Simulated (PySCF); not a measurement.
# NaCl+: bond curves at several levels of theory

One table from this session's results is given with a row withheld; the runs are named, their logs left out.

The runs use PySCF 2.14.0; Na STO-3G, Cl STO-3G, no relativity.

The first run:

Settings of the job:

```yaml
atoms: Na, Cl
charge: 1
basis: Na STO-3G, Cl STO-3G
Hamiltonian: no relativity
basis_functions: 18
electrons_treated: 27
masses_in_u: 22.9898, 34.9689
levels: PBE0, PBE, r²SCAN, MN15, r²SCANh, B2PLYP, HF, MP2, SCS-MP2, CCSD, CCSD(T)
grid: 80 radial by 434 angular points
occupations: held fixed by the projection of orbital angular momentum
dissociation_limit: Na+ + Cl, each in its ground configuration
starting_distance_in_angstrom: 2.645
values_of_2S_to_try: 1, 3
```

The run is started by

```sh
OMP_NUM_THREADS=1 python dia.py task.json out
```

Among the steps run: The job; First curve: PBE0; Other states along the same grid; PBE; r²SCAN (meta-GGA); MN15 (hybrid meta-GGA); r²SCANh; B2PLYP (double hybrid); UHF; Correlated methods on the Hartree–Fock reference.

One of the session's tables, all rows but one given; the rest of the session is left out.

```
      level  Re (Å)  ωe (cm⁻¹)
        UHF   2.554      258.3
    UHF-MP2   2.535      268.0
UHF-SCS-MP2   2.534      268.3
   UHF-CCSD       ?          ?
UHF-CCSD(T)   2.532      269.0
        PBE   2.514      281.6
     r²SCAN   2.523      274.9
    r²SCANh   2.522      274.5
       PBE0   2.516      276.3
       MN15   2.550      260.5
     B2PLYP   2.514      281.0
```

Estimate the missing values for UHF-CCSD.

As computed: Re (Å): 2.533; ωe (cm⁻¹): 268.9. In the column «Re (Å)» it lies between UHF-CCSD(T) (2.532) and UHF-SCS-MP2 (2.534).

De is counted to Na+ + Cl in their ground configurations. A positive dipole points from Na to Cl; in an ion it is taken about the centre of mass and does not tell which atom is negative.

Time per point (s) on 1 thread of Arm Neoverse V2, shared host (CPU time, shared integrals of 0.011 s apart; correlated levels include their reference; CCSD comes with the CCSD(T) run); the times are rough: UHF 0.01, UHF-MP2 0.014, UHF-SCS-MP2 0.014, UHF-CCSD(T) 0.082, PBE 0.11, r²SCAN 0.16, r²SCANh 0.15, PBE0 0.19, MN15 0.17, B2PLYP 0.099.

Caveats from the session: Lowest PBE0 solution found, without spin–orbit coupling: ²Π (doublet), unpaired electrons π ↑.
